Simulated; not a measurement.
fcc Ca was calculated with PBE (plane waves, PAW).

A relaxed, unreconstructed slab of the (210) face has 10 atoms, two equal faces of 34.147 Å² each and an energy of -18166.2592 eV. A bulk cell of 10 atoms with the same orientation and in-plane k mesh has -18168.6145 eV. Energies are extrapolated to zero smearing.

Numerical settings: plane-wave cutoff 500 eV, 12×12×1 k mesh (along the axes of the cell as run), Fermi–Dirac smearing 0.1 eV, scalar-relativistic PAW data made under PBE.

Worked out: γ = (E_slab − N E_bulk per atom)/2A = [-18166.2592 − 10 × (-18168.6145/10)]/(2 × 34.147) = 0.0345 eV/Å². With 16.022 J/m² per eV/Å² this is 0.55 J/m², or 1.18 eV per surface cell and face.
